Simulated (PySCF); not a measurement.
Gas-phase reaction: 3 C4H6 (cyclic) + 3 CH4 = 5 C3H6 (propylene)

Method: PySCF energies plus ideal-gas RRHO corrections (1 bar). Table values come from the NASA 1993 polynomials. † marks an energy on the PBE0/def2-TZVP geometry and frequencies; other levels use their own. CCSD(T) freezes the core. 6-31G* has spherical d functions here. All species are closed-shell singlets. B3LYP is the form with VWN-RPA correlation. CCSD(T) isn't extrapolated to the basis-set limit; its ΔH°(298 K) is -160.1 kJ in def2-SVP and -161.2 kJ in def2-TZVPP. The harmonic model lacks anharmonicity and excited electronic states, which grow with temperature; levels with a mode under 35 cm⁻¹ are left out. Internal rotation in C3H6 (propylene) is treated as a harmonic vibration of one conformer, which makes the entropy rough. The table's entry may be an old estimate for C4H6 (cyclic) (not checked at source).

log10 K (1 bar standard state):

```tsv
T (K)	table	B3LYP/6-31G*	CCSD(T)/def2-SVP†	CCSD(T)/def2-TZVPP†
600	12.4	12.4	13.0	13.1
1200	6.2	6.1	6.4	6.4
1400	5.3	5.3	5.5	5.5
1600	4.6	4.6	4.8	4.9
1800	4.0	4.2	4.3	4.4
```
Ten kJ in ΔG° is worth 0.87 decades in K at 600 K and 0.29 at 1800 K.
